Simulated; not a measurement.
Solid ammonia, treated with r²SCAN (PAW).

Numerical settings: plane-wave cutoff 560 eV, 8×8×8 k mesh, Fermi–Dirac smearing 0.01 eV, scalar-relativistic PAW data made under PBE.

Shape and atoms are relaxed at each volume.

The direct gap at Γ against volume; x = 100 ln(V/7.858 Å³). One gap is withheld.

```csv
V (Å³/atom),x,gap (eV)
7.544,-4.08,?
7.701,-2.02,5.013
7.858,0.00,4.965
8.015,1.98,4.921
8.173,3.93,4.881
```

Question: Fit a straight line to the rows shown, give the volume deformation potential and predict the withheld gap.

Answer: Means of the 4 rows: x̄ = 0.973, ȳ = 4.9450 eV. Σ(x − x̄)(y − ȳ) = -0.4364 and Σ(x − x̄)² = 19.663, so the slope is -0.0222 eV per unit of x, and dE_g/d ln V = -2.2 eV. At x = -4.08: 4.9450 + (-0.0222) × (-4.08 − (0.973)) = 5.057 eV. The run gives 5.064 eV, 0.007 eV above the line, as the curve bends the same way over all rows.

Note: the cell comes from a level without a dispersion term, which matters for the spacing of layers, chains or molecules.

The program is a quantum-chemistry and plane-wave code.
